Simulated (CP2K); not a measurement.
# doublet C3H5NO+ at 3 levels

Wanted: a comparison of 3 runs (AM1, DFTB2-UFF, PM3) of doublet C3H5NO+. 

Program for the calculation: CP2K 2026.2.

7 further runs of the same task are left out: 4 that didn't finish, 3 set aside as unsound or not needed.

### Step 1. The molecule

The species is C3H5NO+ (10 atoms), meant as a doublet with charge +1. As SMILES of the parent species, `COCC#N`. The shape is that of a PBE0-D4/def2-TZVP optimisation. This is one conformer, not always the lowest. That shape belongs to the parent species and isn't relaxed for this state.

Bond lengths: C1–O2 1.406 Å, O2–C3 1.395 Å, C3–C4 1.459 Å, C4–N5 1.148 Å, C1–H6 1.098 Å, C1–H7 1.089 Å, C1–H8 1.098 Å, C3–H9 1.101 Å, C3–H10 1.101 Å. Some angles: C1–O2–C3 111.6°, O2–C3–C4 109.6°, C3–C4–N5 178.2°, O2–C1–H6 111.4°, O2–C1–H7 107.0°, O2–C1–H8 111.4°, O2–C3–H9 111.7°, O2–C3–H10 111.7°, C4–C3–H9 108.2°, C4–C3–H10 108.2°.

### Step 2. A single-point energy at AM1 (run 1)

Contents of qs.inp:

```
&GLOBAL
  PROJECT_NAME qs
  RUN_TYPE ENERGY
  PRINT_LEVEL MEDIUM
&END GLOBAL

&FORCE_EVAL
  METHOD Quickstep
  &DFT
    CHARGE 1
    MULTIPLICITY 2
    UKS T
    &QS
      METHOD AM1
      EPS_DEFAULT 1.0E-10
      &SE
        &COULOMB
          CUTOFF [angstrom] 50
          RC_RANGE [angstrom] 0
        &END COULOMB
        &EXCHANGE
          CUTOFF [angstrom] 50
          RC_RANGE [angstrom] 0
        &END EXCHANGE
      &END SE
    &END QS
    &POISSON
      PERIODIC NONE
      POISSON_SOLVER ANALYTIC
    &END POISSON
    &SCF
      SCF_GUESS ATOMIC
      EPS_SCF 1.0E-06
      MAX_SCF 30
      &OT ON
        MINIMIZER DIIS
        PRECONDITIONER FULL_SINGLE_INVERSE
      &END OT
      &OUTER_SCF
        EPS_SCF 1.0E-06
        MAX_SCF 5
      &END OUTER_SCF
    &END SCF
    &PRINT
      &MOMENTS
        PERIODIC F
        REFERENCE COM
        MAX_MOMENT 1
      &END MOMENTS
      &MO_CUBES
        NLUMO 1
        NHOMO -1
        WRITE_CUBE F
      &END MO_CUBES
      &HIRSHFELD OFF
      &END HIRSHFELD
    &END PRINT
  &END DFT
  &SUBSYS
    &CELL
      ABC [angstrom] 18 18 21.3
      PERIODIC NONE
    &END CELL
    &COORD
      C      0.002500    -0.162100    -1.509400
      O      0.669600    -0.111300    -0.272700
      C     -0.217300     0.116000     0.780100
      C      0.518300     0.160200     2.039200
      N      1.066300     0.200800     3.047400
      H     -0.510800     0.783800    -1.727000
      H      0.758500    -0.341100    -2.272200
      H     -0.733400    -0.976600    -1.534700
      H     -0.975100    -0.679200     0.851800
      H     -0.753400     1.070000     0.660800
    &END COORD
    &TOPOLOGY
      &CENTER_COORDINATES
      &END CENTER_COORDINATES
    &END TOPOLOGY
  &END SUBSYS
&END FORCE_EVAL
```

Command:

```
$ OMP_NUM_THREADS=1 cp2k.psmp qs.inp > qs.out
```

The log of the run:

```text
CP2K| version string:                                       CP2K version 2026.2
[...]
 GLOBAL| Method name                                                        CP2K
[...]
 GLOBAL| Run type                                                         ENERGY
[...]
                             - Atoms:                                         10
[...]
                             - Spherical basis functions:                     25
[...]
 Number of electrons:                                                         14
[...]
     1 OT DIIS     0.80E-01    0.0     0.17975368       -29.4259614204 -2.94E+01
[...]
    17 OT DIIS     0.80E-01    0.0     0.00000087       -35.6118984555 -1.46E-10
  *** SCF run converged in    17 steps ***
  Core-core repulsion energy [eV]:                           2019.27294944237292
  Core Hamiltonian energy [eV]:                             -1511.43606272572492
  Two-electron integral energy [eV]:                        -2953.77185090067405
  Electronic energy [eV]:                                   -2988.32198817606150
  Total energy [eV]:                                         -969.04903873368880
  Atomic reference energy [eV]:                               978.94790132995684
  Heat of formation [kcal/mol]:                               228.27321246867805
[...]
 SE_DIPOLE| Moment [Debye]          3.85338364       0.21181585       6.40883005
 SE_DIPOLE| Derivative [a.u.]       0.00000000       0.00000000       0.00000000
 *** WARNING in qs_scf_post_se.F:140 :: Printing of MO cube files not ***
 *** implemented for Semi-Empirical method.                           ***
 ENERGY| Total FORCE_EVAL ( QS ) energy [hartree]            -35.611898455513746
[...]
```

Wall time 1.4 s (1 thread of Arm Neoverse V1, shared host).

### Step 3. The energy at DFTB2-UFF (run 2)

Contents of calc.inp:

```
&GLOBAL
   PROJECT_NAME calc
   RUN_TYPE ENERGY
   PRINT_LEVEL MEDIUM
&END GLOBAL
&FORCE_EVAL
   METHOD Quickstep
   &DFT
      CHARGE 1
      MULTIPLICITY 2
      UKS T
      &QS
         METHOD DFTB
         EPS_DEFAULT 1.0E-10
         &DFTB
            SELF_CONSISTENT T
            DISPERSION T
            &PARAMETER
               PARAM_FILE_PATH DFTB/scc
               PARAM_FILE_NAME scc_parameter
               UFF_FORCE_FIELD uff_table
            &END PARAMETER
         &END DFTB
      &END QS
      &POISSON
         PERIODIC NONE
         POISSON_SOLVER ANALYTIC
      &END POISSON
      &SCF
         SCF_GUESS ATOMIC
         EPS_SCF 1.0E-07
         MAX_SCF 40
         &OT
            MINIMIZER CG
            PRECONDITIONER FULL_SINGLE_INVERSE
         &END OT
         &OUTER_SCF
            EPS_SCF 1.0E-07
            MAX_SCF 10
         &END OUTER_SCF
      &END SCF
      &PRINT
         &MOMENTS
            PERIODIC F
            REFERENCE COM
            MAX_MOMENT 1
         &END MOMENTS
         &MO_CUBES
            NLUMO 3
            NHOMO -1
            WRITE_CUBE F
         &END MO_CUBES
         &HIRSHFELD OFF
         &END HIRSHFELD
      &END PRINT
   &END DFT
   &SUBSYS
      &CELL
         ABC 18 18 21.3
         PERIODIC NONE
      &END CELL
      &COORD
         C      0.002500    -0.162100    -1.509400
         O      0.669600    -0.111300    -0.272700
         C     -0.217300     0.116000     0.780100
         C      0.518300     0.160200     2.039200
         N      1.066300     0.200800     3.047400
         H     -0.510800     0.783800    -1.727000
         H      0.758500    -0.341100    -2.272200
         H     -0.733400    -0.976600    -1.534700
         H     -0.975100    -0.679200     0.851800
         H     -0.753400     1.070000     0.660800
      &END COORD
      &TOPOLOGY
         &CENTER_COORDINATES
         &END CENTER_COORDINATES
      &END TOPOLOGY
   &END SUBSYS
&END FORCE_EVAL
```

Command:

```
$ OMP_NUM_THREADS=1 cp2k.psmp calc.inp > calc.out
```

The log of the run:

```text
CP2K| version string:                                       CP2K version 2026.2
[...]
 GLOBAL| Method name                                                        CP2K
[...]
 GLOBAL| Run type                                                         ENERGY
[...]
                             - Atoms:                                         10
[...]
                             - Spherical basis functions:                     25
[...]
 Number of electrons:                                                         14
[...]
     1 OT CG       0.80E-01    0.0     0.13112855        -9.0918662660 -9.09E+00
[...]
    20 OT CG       0.18E+00    0.0     0.00000006       -12.2783349746 -8.83E-13
  *** SCF run converged in    20 steps ***
[...]
 TB_DIPOLE| Moment [Debye]         -3.58597316      -0.04032919      -4.52843669
 TB_DIPOLE| Derivative [a.u.]       0.00000000       0.00000000       0.00000000
 *** WARNING in qs_scf_post_tb.F:608 :: Printing of MO cube files not ***
 *** implemented for TB methods.                                      ***
 ENERGY| Total FORCE_EVAL ( QS ) energy [hartree]            -12.278334974565174
[...]
```

Wall time 1.6 s (1 thread of Arm Neoverse V1, shared host).

### Step 4. A single-point energy at PM3 (run 3)

Contents of molecule.xyz:

```xyz
10

C      0.002500    -0.162100    -1.509400
O      0.669600    -0.111300    -0.272700
C     -0.217300     0.116000     0.780100
C      0.518300     0.160200     2.039200
N      1.066300     0.200800     3.047400
H     -0.510800     0.783800    -1.727000
H      0.758500    -0.341100    -2.272200
H     -0.733400    -0.976600    -1.534700
H     -0.975100    -0.679200     0.851800
H     -0.753400     1.070000     0.660800
```

Contents of molecule.inp:

```
&GLOBAL
 PROJECT molecule
 RUN_TYPE ENERGY
 PRINT_LEVEL MEDIUM
&END GLOBAL

&FORCE_EVAL
 METHOD QUICKSTEP
 &DFT
  CHARGE 1
  MULTIPLICITY 2
  UKS T
  &QS
   METHOD PM3
   EPS_DEFAULT 1.0E-10
   &SE
    &COULOMB
     CUTOFF [angstrom] 50
     RC_RANGE [angstrom] 0
    &END COULOMB
    &EXCHANGE
     CUTOFF [angstrom] 50
     RC_RANGE [angstrom] 0
    &END EXCHANGE
   &END SE
  &END QS
  # isolated system
  &POISSON
   PERIODIC NONE
   POISSON_SOLVER ANALYTIC
  &END POISSON
  # SCF settings
  &SCF
   SCF_GUESS ATOMIC
   EPS_SCF 1.0E-07
   MAX_SCF 150
   &DIAGONALIZATION
    ALGORITHM STANDARD
   &END DIAGONALIZATION
   &MIXING
    METHOD DIRECT_P_MIXING
    ALPHA 0.4
   &END MIXING
  &END SCF
  # extra output
  &PRINT
   &MOMENTS
    PERIODIC F
    REFERENCE COM
    MAX_MOMENT 1
   &END MOMENTS
   &MO ON
    ENERGIES T
    OCCUPATION_NUMBERS T
    NDIGITS 6
    &EACH
     QS_SCF 0
    &END EACH
    ADD_LAST NUMERIC
   &END MO
   &HIRSHFELD OFF
   &END HIRSHFELD
  &END PRINT
 &END DFT
 # atoms, cell and kinds
 &SUBSYS
  &CELL
   ABC 18 18 21.3
   PERIODIC NONE
  &END CELL
  &TOPOLOGY
   COORD_FILE_NAME molecule.xyz
   COORD_FILE_FORMAT XYZ
   &CENTER_COORDINATES
   &END CENTER_COORDINATES
  &END TOPOLOGY
 &END SUBSYS
&END FORCE_EVAL
```

Command:

```
$ OMP_NUM_THREADS=1 cp2k.psmp -i molecule.inp -o molecule.out
```

The log of the run:

```text
CP2K| version string:                                       CP2K version 2026.2
[...]
 GLOBAL| Method name                                                        CP2K
[...]
 GLOBAL| Run type                                                         ENERGY
[...]
                             - Atoms:                                         10
[...]
                             - Spherical basis functions:                     25
[...]
 Number of electrons:                                                         14
[...]
     1 P_Mix/Diag. 0.40E+00    0.0     0.48548579       -24.5401803300 -2.45E+01
[...]
    31 DIIS/Diag.  0.13E-06    0.0     0.00000009       -32.2147036093 -3.41E-13
  *** SCF run converged in    31 steps ***
  Core-core repulsion energy [eV]:                           1997.21239261652477
  Core Hamiltonian energy [eV]:                             -1340.90653705017962
  Two-electron integral energy [eV]:                        -3065.82504260905853
  Electronic energy [eV]:                                   -2873.81905835470889
  Total energy [eV]:                                         -876.60666573818412
  Atomic reference energy [eV]:                               887.02345932995638
  Heat of formation [kcal/mol]:                               240.21698591043210
[...]
 SE_DIPOLE| Moment [Debye]          3.53777696       0.24439333       6.34222894
 SE_DIPOLE| Derivative [a.u.]       0.00000000       0.00000000       0.00000000
 ENERGY| Total FORCE_EVAL ( QS ) energy [hartree]            -32.214703609312210
[...]
```

Run time: 0.32 s. Hardware: 1 thread of Arm Neoverse V1, shared host.

### Step 5. Overview of the runs

| run | level | SCF convergence threshold | iteration cap | energy (Eh) | heat of formation (kcal/mol) | wall time |
| --- | --- | --- | --- | --- | --- | --- |
| 1 | AM1 | 1e-06 | 30 | -35.611898 | 228.3 | 1.4 s |
| 2 | DFTB2-UFF | 1e-07 | 40 | -12.278335 | – | 1.6 s |
| 3 | PM3 | 1e-07 | 150 | -32.214704 | 240.2 | 0.32 s |

### Step 6. Outcome

| quantity | value |
| --- | --- |
| run 3: total energy | -32.21470 Eh |
| run 3: HOMO energy (highest over α and β) | -16.60 eV |
| run 3: heat of formation | 240.2 kcal/mol |

Force-field and semi-empirical energies have zeros of their own, so their totals don't compare. All runs together took 3.3 s, the longest 1.6 s.
